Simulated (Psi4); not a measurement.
**C2H4O2 (glycolaldehyde) at BLYP/def2-SVPD**

Aim: the vertical electron affinity of C2H4O2 (glycolaldehyde) at BLYP/def2-SVPD, from 2 runs. 

The calculation is run with Psi4 1.11.

## Step 1: Starting point

C2H4O2: 8 atoms, total charge 0, spin state singlet. SMILES: `O=CCO`. The coordinates come from a PBE0-D4/def2-TZVP relaxation.

Bond lengths: O1–C2 1.203 Å, C2–C3 1.497 Å, C3–O4 1.387 Å, C2–H5 1.108 Å, C3–H6 1.102 Å, C3–H7 1.102 Å, O4–H8 0.969 Å. Angles: O1–C2–C3 121.7°, C2–C3–O4 112.2°, O1–C2–H5 121.6°, C3–C2–H5 116.7°, C2–C3–H6 107.5°, C2–C3–H7 107.6°, O4–C3–H6 111.6°, O4–C3–H7 111.6°, C3–O4–H8 105.9°, H6–C3–H7 106.0°.

## Step 2: A single-point energy at BLYP/def2-SVPD

File input.inp:

```
memory 1600 mb

molecule {
  0 1
  O     -0.677400    -0.184900    -1.577900
  C      0.186000     0.292000    -0.889600
  C      0.244700     0.041200     0.584700
  O     -0.787900    -0.777200     1.017500
  H      0.977600     0.938900    -1.315800
  H      1.230800    -0.397100     0.808100
  H      0.225200     1.020400     1.089600
  H     -1.306900    -0.990500     0.227600
  units angstrom
  symmetry c1
}

set {
  puream               true
  e_convergence        1e-09
  d_convergence        1e-08
  scf_type             pk
  dft_radial_points    99
  dft_spherical_points 590
}

energy_value, wavefunction = energy('blyp/def2-SVPD', return_wfn=True)
oeprop(wavefunction, 'LOWDIN_CHARGES', 'QUADRUPOLE', 'DIPOLE', title='BLYP')
print_variables()
```

On the command line:

```sh
psi4 -n 1 input.inp input.out
```

input.out (excerpt; [...] marks lines left out):

```text
[...]
  Running in c1 symmetry.
[...]
  Nuclear repulsion =  120.277890897721292
[...]
  Multiplicity = 1
[...]
  Nalpha       = 16
  Nbeta        = 16
[...]
    Number of basis functions: 118
[...]
   @RKS iter   1:  -228.46995405288561   -5.97807e-03   7.67192e-03 DIIS/ADIIS
[...]
   @RKS iter  12:  -228.83486805412130   -6.59384e-12   4.87781e-09 DIIS
[...]
    Orbital Energies [Eh]
    ---------------------
    Doubly Occupied:
       1A    -18.820252     2A    -18.803743     3A    -10.032815
       4A     -9.996526     5A     -0.983971     6A     -0.935889
       7A     -0.670283     8A     -0.539023     9A     -0.480686
      10A     -0.441841    11A     -0.439683    12A     -0.390931
      13A     -0.358080    14A     -0.319296    15A     -0.246449
      16A     -0.243058
[...]
  @RKS Final Energy:  -228.83486805412130
   => Energetics <=
    Nuclear Repulsion Energy =            120.2778908977212922
    One-Electron Energy =                -549.6904765534470698
    Two-Electron Energy =                 229.9749993103657744
    DFT Exchange-Correlation Energy =     -29.3972817087613230
    Empirical Dispersion Energy =           0.0000000000000000
    VV10 Nonlocal Energy =                  0.0000000000000000
    Total Energy =                       -228.8348680541213014
[...]
 Multipole Moments:
 ------------------------------------------------------------------------------------
     Multipole            Electronic (a.u.)      Nuclear  (a.u.)        Total (a.u.)
 ------------------------------------------------------------------------------------
 L = 1.  Multiply by 2.5417464519 to convert [e a0] to [Debye]
 Dipole X            :         -1.3403494            2.1223770            0.7820276
 Dipole Y            :         -0.6662516            1.2086833            0.5424317
 Dipole Z            :         -1.4347553            1.4957026            0.0609473
 Magnitude           :                                                    0.9536843
 L = 2.  Multiply by 1.3450342976 to convert [e a0^2] to [Debye ang]
 Quadrupole XX       :        -57.6837655           40.9495399          -16.7342256
 Quadrupole XY       :        -24.2703417           24.9251284            0.6547868
[...]
```

Wall time 31 s (1 thread of Intel Xeon Platinum 8375C at 2.90GHz (Ice Lake), shared host); peak memory 0.71 GiB.

## Step 3: The doublet anion: energy and gradient at UBLYP/def2-SVPD

File input.in:

```
memory 1600 mb

molecule molecule1 {
  -1 2
  O
  C 1 R2
  C 2 R3 1 A3
  O 3 R4 2 A4 1 D4
  H 2 R5 1 A5 3 D5
  H 3 R6 4 A6 2 D6
  H 3 R7 6 A7 4 D7
  H 4 R8 3 A8 7 D8

  R2 = 1.202768
  R3 = 1.496632
  A3 = 121.69753
  R4 = 1.386852
  A4 = 112.15438
  D4 = -0.04131
  R5 = 1.10759
  A5 = 121.6293
  D5 = 179.9948
  R6 = 1.102002
  A6 = 111.60989
  D6 = -120.75499
  R7 = 1.101879
  A7 = 106.04511
  D7 = 121.73949
  R8 = 0.968917
  A8 = 105.92148
  D8 = 120.86685
  symmetry c1
  no_reorient
  no_com
}

set {
  basis def2-SVPD
  reference uks
  puream true
  e_convergence 1e-09
  d_convergence 1e-08
  scf_type pk
  dft_radial_points 99
  dft_spherical_points 590
  maxiter 100
}

result, w = gradient("blyp", return_wfn=True)
oeprop(w, "MAYER_INDICES", "QUADRUPOLE", "WIBERG_LOWDIN_INDICES", title="BLYP")
```

On the command line:

```sh
psi4 -n 1 input.in input.out
```

input.out (excerpt; [...] marks lines left out):

```text
[...]
  Running in c1 symmetry.
[...]
  Nuclear repulsion =  120.277865452866706
[...]
  Multiplicity = 2
[...]
  Nalpha       = 17
  Nbeta        = 16
[...]
    Number of basis functions: 118
[...]
   @UKS iter   1:  -228.16817407133090    2.95800e-01   9.42894e-03 DIIS/ADIIS
[...]
   @UKS iter  26:  -228.79135532424959   -1.16529e-12   6.37635e-09 DIIS
[...]
   @S^2 Observed:                7.522817374E-01
[...]
    Orbital Energies [Eh]
    ---------------------
    Alpha Occupied:
       1A    -18.606176     2A    -18.539017     3A     -9.771437
       4A     -9.729954     5A     -0.747601     6A     -0.699421
       7A     -0.436355     8A     -0.310134     9A     -0.237491
      10A     -0.216748    11A     -0.215165    12A     -0.144730
      13A     -0.108365    14A     -0.108084    15A     -0.046598
      16A      0.005829    17A      0.155536
    Alpha Virtual:
      18A      0.160402    19A      0.177241    20A      0.190195
      21A      0.208037    22A      0.230283    23A      0.246050
      24A      0.256938    25A      0.269037    26A      0.274635
[...]
  @UKS Final Energy:  -228.79135532424959
   => Energetics <=
    Nuclear Repulsion Energy =            120.2778654528667062
    One-Electron Energy =                -557.2472254761044042
    Two-Electron Energy =                 237.8464050462641808
    DFT Exchange-Correlation Energy =     -29.6684003472760622
    Empirical Dispersion Energy =           0.0000000000000000
    VV10 Nonlocal Energy =                  0.0000000000000000
    Total Energy =                       -228.7913553242495937
[...]
  -Total Gradient:
     Atom            X                  Y                   Z
    ------   -----------------  -----------------  -----------------
       1       -0.007426467906     0.002695918423     0.148376894613
       2        0.014378099040    -0.009774323139    -0.114413280145
       3        0.013125960995    -0.021808808317    -0.011201138366
       4        0.000504154379     0.032568858913    -0.000254491220
       5       -0.002458337710    -0.008828104992    -0.010869934934
       6       -0.021695521466     0.009736093221    -0.017423525974
       7        0.003776481691     0.006674887989    -0.008414376505
       8       -0.000204268580    -0.011258208860     0.014203481399
[...]
```

Run time: 1.8 min. Hardware: 1 thread of Intel Xeon Platinum 8375C at 2.90GHz (Ice Lake), shared host; peak memory 0.72 GiB.

## Step 4: Results

Level: BLYP/def2-SVPD.

| quantity | value |
| --- | --- |
| singlet C2H4O2: total energy | -228.83487 Eh |
| singlet C2H4O2: dipole moment | 2.42 D |
| singlet C2H4O2: HOMO energy | -6.61 eV |
| singlet C2H4O2: LUMO energy | -2.33 eV |
| singlet C2H4O2: HOMO–LUMO gap | 4.28 eV |
| doublet anion: total energy | -228.79136 Eh |
| doublet anion: HOMO energy (highest over α and β) | 4.23 eV |
| doublet anion: LUMO energy (lowest over α and β) | 4.36 eV |
| doublet anion: ⟨S²⟩ | 0.752 |
| doublet anion: largest force on an atom | 7.641 eV/Å |
| vertical electron affinity (to the doublet anion) | -1.184 eV |

**Reading.** The anion lies 1.18 eV (114 kJ/mol) above the neutral: the electron isn't bound at this level, and such a value depends on the basis. The HOMO of this anion lies above zero, so its frontier levels hang on the basis. The HOMO (doublet anion) lies at positive energy, 4.23 eV, as semi-local functionals often give for anions: either the electron is unbound or self-interaction and a compact basis push the level up; values depend on the basis.
